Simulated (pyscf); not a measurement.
Structures and frequencies: ωB97X-D3(BJ)/def2-SVP in PySCF.

Estimate the classical barrier height and the reaction energy of HO–AsH₂ (SMILES O[AsH2]) + HO–SiH₃ (SMILES O[SiH3]) -> H₃Si–O–AsH₂ (SMILES [SiH3]O[AsH2]) + H₂O (SMILES O) at ωB97M-D3(BJ)/def2-TZVP. The step runs on the singlet surface, breaks H–O, O–Si and forms O–Si, H–O; take the separated reactants as zero.

ΔE‡ = 21.7 kcal/mol, ΔE = -2.3 kcal/mol. Zero-point energy shifts the barrier by -0.3 kcal/mol. It is a four-centre exchange, with an imaginary mode of 882i cm⁻¹. On the reactant side the descent ends in a complex (not fully relaxed), 5.5 kcal/mol under the separated species and 26.3 kcal/mol under the saddle at ωB97X-D3(BJ)/def2-TZVP. On the product side the descent ends in a complex, 4.4 kcal/mol under the separated species and 29.3 kcal/mol under the saddle at ωB97X-D3(BJ)/def2-TZVP. H₃Si–O–AsH₂ lies 10.7 kcal/mol over its isomer HO–SiH₂–AsH₂ (electronic energy, ωB97M-D3(BJ)/def2-TZVP). This is the saddle that the search found; another between the same sides may lie lower. Elements up to Kr have no core potential and no relativistic terms here.
